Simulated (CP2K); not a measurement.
**Two attempts at AlHClF (SMILES [F][AlH][Cl])**

Aim: the energy of AlHClF at MNDO.

The calculation is run with CP2K 2026.2.

5 further runs of the same task are left out: 1 that didn't finish, 4 set aside as unsound or not needed.

### 1 The molecule

AlHClF: 4 atoms, total charge 0, spin state singlet. As SMILES, `[F][AlH][Cl]`. Geometry: a GFN2-xTB relaxation, a rough one for these elements and not checked as a minimum.

Bond lengths: F1–Al2 1.649 Å, Al2–Cl3 2.017 Å, Al2–H4 1.507 Å. Angles: F1–Al2–Cl3 122.7°, F1–Al2–H4 112.7°, Cl3–Al2–H4 124.6°.

### 2 The input as first written

molecule.xyz

```xyz
4

F      0.511540    -0.961280     1.247950
Al     0.062570     0.041320     0.018420
Cl    -1.614690    -0.246020    -1.063620
H      1.040570     1.165980    -0.202740
```

job.inp

```
&FORCE_EVAL
  METHOD QUICKSTEP
  &DFT
    CHARGE 0
    MULTIPLICITY 1
    &QS
      METHOD MNDO
      EPS_DEFAULT 1.0E-10
      &SE
        &COULOMB
          CUTOFF [angstrom] 50
          RC_RANGE [angstrom] 0
        &END
        &EXCHANGE
          CUTOFF [angstrom] 50
          RC_RANGE [angstrom] 0
        &END
      &END
    &END
    &POISSON
      PERIODIC NONE
      POISSON_SOLVER ANALYTIC
    &END
    &SCF
      SCF_GUESS ATOMIC
      EPS_SCF 1.0E-06
      MAX_SCF 50
      &OT ON
        MINIMIZER CG
        PRECONDITIONER FULL_ALL
      &END
      &OUTER_SCF
        EPS_SCF 1.0E-06
        MAX_SCF 5
      &END
    &PRINT
      &MOMENTS
        PERIODIC F
        REFERENCE COM
        MAX_MOMENT 1
      &END
      &MO_CUBES
        NLUMO 1
        NHOMO -1
        WRITE_CUBE F
      &END
      &HIRSHFELD OFF
      &END
    &END
  &END
  &SUBSYS
    ! vacuum box
    &CELL
      ABC [angstrom] 14.7 14.1 14.3
      PERIODIC NONE
    &END
    &TOPOLOGY
      COORD_FILE_NAME molecule.xyz
      COORD_FILE_FORMAT XYZ
      &CENTER_COORDINATES
      &END
    &END
  &END
&END

&GLOBAL
  PROJECT_NAME job
  RUN_TYPE ENERGY
  PRINT_LEVEL MEDIUM
&END
```

Started as:

```sh
$ OMP_NUM_THREADS=1 cp2k.psmp job.inp > job.out
```

The log of the run:

```text
Possible matches for unknown subsection

 MOMENTS

   subsection MOMENTS in section %__ROOT__%FORCE_EVAL%DFT%ENERGY_CORRECTION%PRINT score:  110
   subsection MOMENTS in section %__ROOT__%FORCE_EVAL%DFT%REAL_TIME_PROPAGATION%PRINT score:  110
   subsection MOMENTS in section %__ROOT__%FORCE_EVAL%DFT%PRINT score:  110
   subsection MOMENTS_FT in section %__ROOT__%FORCE_EVAL%DFT%REAL_TIME_PROPAGATION%PRINT score:  107
   enum SILENT in section %__ROOT__%GLOBAL%PRINT for keyword _SECTION_PARAMETERS_ score:  106

 *******************************************************************************
 *   ___                                                                       *
 *  /   \                                                                      *
 * [ABORT]                                                                     *
 *  \___/               unknown subsection MOMENTS of section PRINT            *
 *    |                                                                        *
 *  O/|                                                                        *
 * /| |                                                                        *
 * / \                                               input/input_parsing.F:192 *
 *******************************************************************************

 ===== Routine Calling Stack =====

            6 section_vals_parse
            5 section_vals_parse
            4 section_vals_parse
            3 section_vals_parse
            2 section_vals_parse
            1 read_input

Program received signal SIGABRT: Process abort signal.

Backtrace for this error:
#0  0x4868c004f957 in ???
#1  0x4868e0904cac in __pthread_kill_implementation
#2  0x4868e08abfb7 in raise
#3  0x4868e0895d37 in abort
#4  0x4868c0722d83 in ???
#5  0x4868c0724297 in ???
#6  0x4868c0893e77 in ???
#7  0x4868c08938f7 in ???
#8  0x4868c08938f7 in ???
#9  0x4868c08938f7 in ???
#10  0x4868c08938f7 in ???
#11  0x4868c0169807 in ???
#12  0x4868c09d4e8b in ???
#13  0x4868c09d9d0b in ???
#14  0x4868c00f0db3 in ???
#15  0x4868c00eef13 in ???
#16  0x4868e0896573 in __libc_start_call_main
#17  0x4868e0896657 in __libc_start_main_impl
#18  0x4868c00ef06f in ???
#19  0xffffffffffffffff in ???
```

It took 0.32 s on 1 thread of Arm Neoverse V1, shared host.

### 3 Diagnosis

The input was rejected.

The telling line is `\___/               unknown subsection MOMENTS of section PRINT`. What is wrong: a section of the input isn't closed.

### 4 Second attempt

molecule.xyz is that of step 2.

job.inp

```
&global
 project_name job
 run_type ENERGY
 print_level MEDIUM
&end global

&force_eval
 method QUICKSTEP
 &dft
  charge 0
  multiplicity 1
  &qs
   method MNDO
   eps_default 1.0E-10
   &se
    &coulomb
     cutoff [angstrom] 50
     rc_range [angstrom] 0
    &end coulomb
    &exchange
     cutoff [angstrom] 50
     rc_range [angstrom] 0
    &end exchange
   &end se
  &end qs
  # cluster boundary conditions
  &poisson
   periodic NONE
   poisson_solver ANALYTIC
  &end poisson
  # SCF settings
  &scf
   scf_guess ATOMIC
   eps_scf 1.0E-06
   max_scf 50
   &ot ON
    minimizer CG
    preconditioner FULL_ALL
   &end ot
   &outer_scf
    eps_scf 1.0E-06
    max_scf 5
   &end outer_scf
  &end scf
  &print
   &moments
    periodic F
    reference COM
    max_moment 1
   &end moments
   &mo_cubes
    nlumo 1
    nhomo -1
    write_cube F
   &end mo_cubes
   &hirshfeld OFF
   &end hirshfeld
  &end print
 &end dft
 &subsys
  # box in angstrom
  &cell
   abc [angstrom] 14.7 14.1 14.3
   periodic NONE
  &end cell
  &topology
   coord_file_name molecule.xyz
   coord_file_format XYZ
   &center_coordinates
   &end center_coordinates
  &end topology
 &end subsys
&end force_eval
```

Started as:

```sh
$ OMP_NUM_THREADS=1 cp2k.psmp job.inp > job.out
```

The log of the run:

```text
CP2K| version string:                                       CP2K version 2026.2
[...]
 GLOBAL| Method name                                                        CP2K
[...]
 GLOBAL| Run type                                                         ENERGY
[...]
                             - Atoms:                                          4
[...]
                             - Spherical basis functions:                     13
[...]
 Number of electrons:                                                         18
[...]
     1 OT CG       0.15E+00    0.0     0.26084187       -31.5895103886 -3.16E+01
[...]
    22 OT CG       0.16E+00    0.0     0.00000061       -33.0675004842 -5.27E-11
  *** SCF run converged in    22 steps ***
  Core-core repulsion energy [eV]:                            577.96391286316054
  Core Hamiltonian energy [eV]:                             -1534.97587590237572
  Two-electron integral energy [eV]:                          114.39902837310707
  Electronic energy [eV]:                                   -1477.77636171582230
  Total energy [eV]:                                         -899.81244885266165
  Atomic reference energy [eV]:                               893.97443789943520
  Heat of formation [kcal/mol]:                              -134.62774149655877
[...]
 SE_DIPOLE| Moment [Debye]         -0.71233441      -0.85899487       0.14556409
 SE_DIPOLE| Derivative [a.u.]       0.00000000       0.00000000       0.00000000
 *** WARNING in qs_scf_post_se.F:140 :: Printing of MO cube files not ***
 *** implemented for Semi-Empirical method.                           ***
 ENERGY| Total FORCE_EVAL ( QS ) energy [hartree]            -33.067500484208608
[...]
```

It took 0.54 s on 1 thread of Arm Neoverse V1, shared host.

### 5 Results

At MNDO:

```
         quantity            value
     total energy     -33.06750 Eh
    dipole moment           1.13 D
heat of formation  -134.6 kcal/mol
```
